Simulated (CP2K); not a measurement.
**C3H8FN (SMILES CCNCF) at GFN1-xTB**

What is the vertical ionisation energy of C3H8FN at GFN1-xTB? 

The calculation is run with CP2K 2026.2.

### 1 The system as given

C3H8FN: 13 atoms, total charge 0, spin state singlet. As SMILES, `CCNCF`. Geometry: relaxed at PBE0-D4/def2-TZVP. This is one conformer, not always the lowest.

Bond lengths: C1–C2 1.516 Å, C2–N3 1.458 Å, N3–C4 1.398 Å, C4–F5 1.412 Å, C1–H6 1.092 Å, C1–H7 1.092 Å, C1–H8 1.092 Å, C2–H9 1.093 Å, C2–H10 1.098 Å, N3–H11 1.010 Å, C4–H12 1.091 Å, C4–H13 1.092 Å. Some angles: C1–C2–N3 112.4°, C2–N3–C4 117.5°, N3–C4–F5 113.6°, C1–C2–H9 109.1°, C1–C2–H10 109.7°, N3–C2–H9 106.7°, N3–C2–H10 111.8°, C2–C1–H6 110.7°, C2–C1–H7 110.0°, C2–C1–H8 112.0°.

### 2 Energy and forces at GFN1-xTB

File job.inp:

```
&GLOBAL
  PROJECT job
  RUN_TYPE ENERGY_FORCE
  PRINT_LEVEL MEDIUM
&END GLOBAL

&FORCE_EVAL
  METHOD QS
  &DFT
    &QS
      METHOD XTB
      EPS_DEFAULT 1.0E-10
      &XTB
        GFN_TYPE 1
        CHECK_ATOMIC_CHARGES F
      &END XTB
    &END QS
    &POISSON
      PERIODIC NONE
      POISSON_SOLVER ANALYTIC
    &END POISSON
    &SCF
      SCF_GUESS ATOMIC
      EPS_SCF 1.0E-06
      MAX_SCF 100
      ADDED_MOS 8
      &DIAGONALIZATION
        ALGORITHM STANDARD
      &END DIAGONALIZATION
      &MIXING
        METHOD BROYDEN_MIXING
        ALPHA 0.2
        NBUFFER 8
      &END MIXING
    &END SCF
    &PRINT
      &MOMENTS
        PERIODIC F
        REFERENCE COM
        MAX_MOMENT 1
      &END MOMENTS
      &MO ON
        ENERGIES T
        OCCUPATION_NUMBERS T
        NDIGITS 6
        &EACH
          QS_SCF 0
        &END EACH
        ADD_LAST NUMERIC
      &END MO
      &HIRSHFELD OFF
      &END HIRSHFELD
    &END PRINT
  &END DFT
  &SUBSYS
    &CELL
      ABC 11.7 11.6 12.1
      PERIODIC NONE
    &END CELL
    &COORD
      C      4.719350     6.652350     7.280200
      C      6.065950     6.892750     6.627100
      N      6.721350     5.652050     6.232000
      C      6.130150     4.907050     5.207000
      F      6.059950     5.596250     3.976900
      H      4.815650     5.964750     8.123100
      H      4.308250     7.595350     7.646400
      H      3.992650     6.235850     6.579400
      H      6.728450     7.383650     7.344200
      H      5.948150     7.579650     5.778200
      H      7.707350     5.792450     6.063400
      H      5.100250     4.646450     5.456800
      H      6.713950     4.004650     5.016300
    &END COORD
  &END SUBSYS
  &PRINT
    &FORCES ON
    &END FORCES
  &END PRINT
&END FORCE_EVAL
```

Launch:

```console
OMP_NUM_THREADS=1 cp2k.psmp -i job.inp -o job.out
```

Output:

```text
CP2K| version string:                                       CP2K version 2026.2
 CP2K| Input file name                                                   job.inp

 GLOBAL| Basis set file name                                           BASIS_SET
 GLOBAL| Potential file name                                           POTENTIAL
 GLOBAL| Coordinate file name                                      __STD_INPUT__
 GLOBAL| Method name                                                        CP2K
 GLOBAL| Project name                                                        job
 GLOBAL| Run type                                                   ENERGY_FORCE
 GLOBAL| FFT library                                                       FFTW3
 GLOBAL| Diagonalization library                                       ScaLAPACK
 GLOBAL| Global print level                                               MEDIUM
 GLOBAL| Total number of message passing processes                             1
 GLOBAL| Number of threads for this process                                    1
 GLOBAL| CPU model name                                                  UNKNOWN

 CELL| Volume [angstrom^3]:                                          1642.212000
 CELL| Vector a [angstrom]:      11.700     0.000     0.000   |a| =    11.700000
 CELL| Vector b [angstrom]:       0.000    11.600     0.000   |b| =    11.600000
 CELL| Vector c [angstrom]:       0.000     0.000    12.100   |c| =    12.100000
 CELL| Angle (b,c), alpha [degree]:                                    90.000000
 CELL| Angle (a,c), beta  [degree]:                                    90.000000
 CELL| Angle (a,b), gamma [degree]:                                    90.000000
 CELL| Numerically orthorhombic:                                             YES
 CELL| Periodicity                                                          NONE

 GENERATE|  Preliminary Number of Bonds generated:                             0
 GENERATE|  Achieved consistency in connectivity generation.

 xTB| Parameter file                                             xTB1_parameters
 xTB| Basis expansion STO-NG                                                   6
 xTB| Basis expansion STO-NG for Hydrogen                                      4
 xTB| Repulsive pair potential accuracy                               0.1000E-09
 xTB| Repulsive enhancement factor                                      0.000000
 xTB| Halogen interaction potential                                            T
 xTB| Halogen interaction potential cutoff radius                         20.000
 xTB| Nonbonded interactions                                                   F
 xTB| vdW potential type:                                              DFTD3(BJ)
 xTB| D3 Dispersion: Parameter                                         dftd3.dat
 xTB| Huckel constants ks kp kd                        1.850     2.250     2.000
 xTB| Huckel constants ksp k2sh                                  2.080     2.850
 xTB| Mataga-Nishimoto exponent                                            2.000
 xTB| Repulsion potential exponent                                         1.500
 xTB| Coordination number scaling kcn(s) kcn(p) kc     0.006    -0.003    -0.005
 xTB| Electronegativity scaling                                           -0.007
 xTB| Halogen potential scaling kxr kx2                          1.300     0.440
 xTB| SCC mixer:                                                       AUTO
 xTB| tblite accuracy:                                                 1.000E+00
 xTB| tblite SCC mixer damping:                                            0.400
 xTB| tblite SCC mixer iterations:                                           250
 xTB| tblite SCC mixer memory:                                               250
 xTB| tblite SCC mixer solver:                                         GVD
 xTB| tblite SCC mixer omega0:                                         1.000E-02
 xTB| tblite SCC mixer min weight:                                     1.000E+00
 xTB| tblite SCC mixer max weight:                                     1.000E+05
 xTB| tblite SCC mixer weight factor:                                  1.000E-02

 vdW POTENTIAL|                                                   Pair Potential
 vdW POTENTIAL|          DFT-D3 (Version 3.1)
 vdW POTENTIAL|          Potential Form: S. Grimme et al, JCP 132: 154104 (2010)
 vdW POTENTIAL|          BJ Damping: S. Grimme et al, JCC 32: 1456 (2011)
 vdW POTENTIAL|          Cutoff Radius [Bohr]:                             15.00
 vdW POTENTIAL|          s6 Scaling Factor:                               1.0000
 vdW POTENTIAL|          a1 Damping Factor:                               0.6300
 vdW POTENTIAL|          s8 Scaling Factor:                               2.4000
 vdW POTENTIAL|          a2 Damping Factor:                               5.0000
 vdW POTENTIAL|          Cutoff for CN calculation:                   0.1000E-05

 ATOMIC KIND INFORMATION

  1. Atomic kind: C                                     Number of atoms:       3

     Orbital Basis Set                                             Carbon_STO-6G

       Number of orbital shell sets:                                           2
       Number of orbital shells:                                               2
       Number of primitive Cartesian functions:                               12
       Number of Cartesian basis functions:                                    4
       Number of spherical basis functions:                                    4
       Norm type:                                                              2

[... 114 lines left out ...]
 SCF WAVEFUNCTION OPTIMIZATION

  Step     Update method      Time    Convergence         Total energy    Change
  ------------------------------------------------------------------------------
     1 NoMix/Diag. 0.20E+00    0.0     0.45400253       -18.9228970009 -1.89E+01
     2 Mixing/Diag.0.20E+00    0.0     0.61117970       -18.7732396145  1.50E-01
     3 Broy./Diag. 0.20E+00    0.0     0.59704933       -18.8910934922 -1.18E-01
     4 Broy./Diag. 0.20E+00    0.0     0.01382850       -18.7313051273  1.60E-01
     5 Broy./Diag. 0.20E+00    0.0     0.31302848       -18.7990449838 -6.77E-02
     6 Broy./Diag. 0.20E+00    0.0     0.02739219       -18.9359908189 -1.37E-01
     7 Broy./Diag. 0.20E+00    0.0     0.06101507       -18.9637653802 -2.78E-02
     8 Broy./Diag. 0.20E+00    0.0     0.02078865       -18.9826001359 -1.88E-02
     9 Broy./Diag. 0.20E+00    0.0     0.01160344       -18.9920830622 -9.48E-03
    10 Broy./Diag. 0.20E+00    0.0     0.00987991       -18.9968514956 -4.77E-03
    11 Broy./Diag. 0.20E+00    0.0     0.00072311       -19.0001045216 -3.25E-03
    12 Broy./Diag. 0.20E+00    0.0     0.00187165       -19.0004133586 -3.09E-04
    13 Broy./Diag. 0.20E+00    0.0     0.00007804       -19.0003719266  4.14E-05
    14 Broy./Diag. 0.20E+00    0.0     0.00098930       -19.0004286733 -5.67E-05
    15 Broy./Diag. 0.20E+00    0.0     0.00002102       -19.0004432294 -1.46E-05
    16 Broy./Diag. 0.20E+00    0.0     0.00077470       -19.0006293326 -1.86E-04
    17 Broy./Diag. 0.20E+00    0.0     0.00005086       -19.0007724921 -1.43E-04
    18 Broy./Diag. 0.20E+00    0.0     0.00015861       -19.0007192055  5.33E-05
    19 Broy./Diag. 0.20E+00    0.0     0.00000645       -19.0006948605  2.43E-05
    20 Broy./Diag. 0.20E+00    0.0     0.00001674       -19.0006951501 -2.90E-07
    21 Broy./Diag. 0.20E+00    0.0     0.00000409       -19.0006925776  2.57E-06
    22 Broy./Diag. 0.20E+00    0.0     0.00000245       -19.0006926400 -6.23E-08
    23 Broy./Diag. 0.20E+00    0.0     0.00000547       -19.0006926703 -3.04E-08
    24 Broy./Diag. 0.20E+00    0.0     0.00000623       -19.0006945678 -1.90E-06
    25 Broy./Diag. 0.20E+00    0.0     0.00000276       -19.0006962466 -1.68E-06
    26 Broy./Diag. 0.20E+00    0.0     0.00000054       -19.0006968212 -5.75E-07

  *** SCF run converged in    26 steps ***

  Core Hamiltonian energy:                                    -19.21265159967711
  Repulsive potential energy:                                   0.17566769830752
  Electronic energy:                                            0.04075819639185
  DFTB3 3rd order energy:                                      -0.00075746263498
  Dispersion energy:                                           -0.00371365356726
  Correction for halogen bonding:                               0.00000000000000

  Total energy:                                               -19.00069682117997

 MULLIKEN POPULATION ANALYSIS

  # Atom   Element   Kind        Atomic population                    Net charge
       1     C          1                 4.095028                     -0.095028
       2     C          1                 3.899177                      0.100823
       4     C          1                 3.684455                      0.315545
[... 9 lines of this table left out ...]
      13     H          4                 0.970901                      0.029099
 # Total charge                          32.000000                     -0.000000

 TB_DIPOLE| Dipole type                                             non-periodic
 TB_DIPOLE| Ref. Point [Bohr]      11.22830423      11.19371816      10.90298930
 TB_DIPOLE| Moment [a.u.]           0.11070406      -0.10839471       0.70319116
 TB_DIPOLE| Moment [Debye]          0.28138162      -0.27551186       1.78733349
 TB_DIPOLE| Derivative [a.u.]       0.00000000       0.00000000       0.00000000

 MO| EIGENVALUES AND OCCUPATION NUMBERS
 MO|
 MO|  Index      Eigenvalue [a.u.]        Eigenvalue [eV]             Occupation
 MO|      1              -0.822332             -22.376785               2.000000
 MO|      2              -0.774082             -21.063850               2.000000
 MO|      3              -0.656771             -17.871649               2.000000
[... 20 lines of this table left out ...]
 MO|     24              -0.042487              -1.156123               0.000000
 MO| Sum:                                                              32.000000
 MO| E(Fermi):           -0.415220 a.u.        -11.298721 eV
 MO| Band gap:            0.277259 a.u.          7.544600 eV

 ENERGY| Total FORCE_EVAL ( QS ) energy [hartree]            -19.000697292949276

 FORCES| Atomic forces [hartree/bohr]
 FORCES|   Atom     x               y               z               |f|
 FORCES|      1 -7.38157995E-03 -2.33335693E-03  3.10373214E-03   8.34058933E-03
 FORCES|      2  1.87038919E-03  8.26080497E-03 -2.68878894E-03   8.88644139E-03
 FORCES|      3  3.04683749E-03 -3.64280663E-03  7.79944242E-03   9.13151471E-03
[... 10 lines of this table left out ...]
 FORCES| Sum    -4.51244944E-16  5.13478149E-16 -7.79541362E-16
 FORCES| Total atomic force                                       1.03680593E-15

 MEMORY| Estimated peak process memory [MiB]                                 152

 -------------------------------------------------------------------------------
 ----                             MULTIGRID INFO                            ----
 -------------------------------------------------------------------------------
 total grid count     :          2756              cutoff [a.u.]            1.00

 -------------------------------------------------------------------------------
 -                                                                             -
 -                                T I M I N G                                  -
 -                                                                             -
 -------------------------------------------------------------------------------
 SUBROUTINE                       CALLS  ASD         SELF TIME        TOTAL TIME
                                MAXIMUM       AVERAGE  MAXIMUM  AVERAGE  MAXIMUM
 CP2K                                 1  1.0    0.005    0.005    0.127    0.127
 qs_init_subsys                       1  2.0    0.001    0.001    0.076    0.076
 qs_dispersion_pairpot_init           1  3.0    0.069    0.069    0.069    0.069
 qs_forces                            1  2.0    0.000    0.000    0.046    0.046
 qs_energies                          1  3.0    0.000    0.000    0.043    0.043
 scf_env_do_scf                       1  4.0    0.000    0.000    0.038    0.038
 scf_env_do_scf_inner_loop           26  5.0    0.001    0.001    0.038    0.038
 qs_scf_new_mos                      26  6.0    0.000    0.000    0.029    0.029
 cp_dbcsr_plus_fm_fm_t               28  7.9    0.000    0.000    0.018    0.018
 calculate_dm_sparse                 27  7.0    0.000    0.000    0.018    0.018
 dbcsr_multiply_generic              28  8.9    0.001    0.001    0.014    0.014
 eigensolver                         27  7.0    0.002    0.002    0.007    0.007
 make_m2s                            56  9.9    0.000    0.000    0.007    0.007
 qs_ks_update_qs_env                 26  6.0    0.000    0.000    0.006    0.006
 rebuild_ks_matrix                   27  6.9    0.000    0.000    0.006    0.006
 -------------------------------------------------------------------------------

 -------------------------------------------------------------------------------
```

Run time: 0.36 s. Hardware: 1 thread of Arm Neoverse V1, shared host.

(Part 1 of 2 ends here.)
